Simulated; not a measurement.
Species: HO2, charge 0, doublet. HO2 (SMILES [O]O, doublet).
B3LYP-D3(BJ)/def2-TZVP minimum from the program:
```
O
H 1 0.9780
O 1 1.3260 2 105.56
```
Charge 0, spin multiplicity 2.

Total energies in hartree. Open shells are spin-unrestricted; no spin-orbit coupling. Cores are frozen in correlated methods. No relativity. Where a partner has so few electrons that a lower coupled-cluster level is exact, that level stands in.

```csv
species,HF/cc-pVTZ,CCSD(T)/cc-pVTZ,HF/cc-pVQZ,CCSD(T)/cc-pVQZ,CCSDT(Q)/cc-pVTZ
"1: HO2 (SMILES [O]O, doublet)",-150.23645,-150.71256,-150.24851,-150.75980,-150.71431
2: O (triplet),-74.81176,-74.97396,-74.81729,-74.99357,-74.97430
3: H (doublet),-0.49981,-0.49981,-0.49995,-0.49995,-0.49981
```

Work out the enthalpy of formation at 298 K (by atomisation, with harmonic B3LYP-D3(BJ) thermal terms and the atoms' measured values of the G2/97 table; no spin-orbit terms) in kJ/mol: take Hartree-Fock from cc-pVQZ, extrapolate the CCSD(T) correlation energy as X^-3 (X = 3, 4), and add CCSDT(Q) - CCSD(T) in cc-pVTZ. The further terms named in the bracket sum to +0.28321 hartree. 1 hartree = 2625.5 kJ/mol.


Species 1: correlation (64·(-0.51129) - 27·(-0.47611))/37 = -0.53696; step -0.00175; E1 = -150.24851 + (-0.53696) + (-0.00175) = -150.78722
Species 2: correlation (64·(-0.17628) - 27·(-0.16220))/37 = -0.18655; step -0.00034; E2 = -74.81729 + (-0.18655) + (-0.00034) = -75.00418
Species 3: correlation (64·(0.00000) - 27·(0.00000))/37 = 0.00000; step +0.00000; E3 = -0.49995 + (0.00000) + (+0.00000) = -0.49995
+1·E1 -2·E2 -1·E3 +0.28321 = 0.00430 hartree = 11.3 kJ/mol. Measured: 2.9 kcal/mol, 12.3 kJ/mol (Active Thermochemical Tables 1.112 (ions: stationary electron), as tabulated in the package chemicals); atomic spin-orbit terms, which the calculations lack, would raise the computed values. The composite differs from it by -1.0 kJ/mol; core, relativistic and spin-orbit terms are not in it.
